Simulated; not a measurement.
Relaxation of AlClH4N (7 atoms, charge 0, multiplicity 2), to a largest force component of 0.03 eV/Å in at most 50 steps.

Computed with UHF/def2-SVP.

```xyz
7
Properties=species:S:1:pos:R:3
Al 0.000 0.000 -0.266
Cl 0.000 0.000 1.921
H 1.385 0.009 -1.001
H -1.385 -0.009 -1.001
N 0.000 0.000 4.867
H -0.443 -0.663 5.495
H 0.443 0.663 5.495
```

Question: Where does it end, and by what steps?

Answer: The run ended unconverged. The force dipped under the threshold on the way, but the program's further checks kept it going. After 49 steps the energy has fallen by 0.246 eV; N5 moved furthest, 8.25 Å.

```tsv
step	energy less start (eV)	largest force component (eV/Å)	accepted
0	0.0000	1.778	yes
2	-0.1981	0.150	yes
4	-0.1963	0.940	no
6	-0.2112	0.042	yes
8	-0.2191	0.014	yes
10	-0.2230	0.083	yes
12	-0.2288	0.291	yes
14	-0.2341	0.055	yes
16	-0.2373	0.048	yes
18	-0.2396	0.035	yes
20	-0.2412	0.037	yes
22	-0.2424	0.050	yes
24	-0.2433	0.049	yes
26	-0.2440	0.049	yes
28	-0.2445	0.056	yes
30	-0.2449	0.060	yes
32	-0.2452	0.061	yes
34	-0.2455	0.056	yes
36	-0.2457	0.055	yes
38	-0.2458	0.065	yes
40	-0.2460	0.050	yes
42	-0.2461	0.034	yes
44	-0.2462	0.045	yes
46	-0.2462	0.036	yes
48	-0.2463	0.038	yes
49	-0.2463	0.037	yes
```

```xyz
7
Properties=species:S:1:pos:R:3
Al -0.434 0.406 -6.119
Cl -0.439 0.414 -4.008
H 0.950 0.486 -6.848
H -1.816 0.320 -6.853
N 0.883 -0.818 13.027
H -0.111 -0.994 13.145
H 0.967 0.186 13.166
```

The run took 19 s on 2 threads of Intel(R) Xeon(R) 6975P-C (Granite Rapids), with other jobs on the host, peak memory 0.16 GiB.
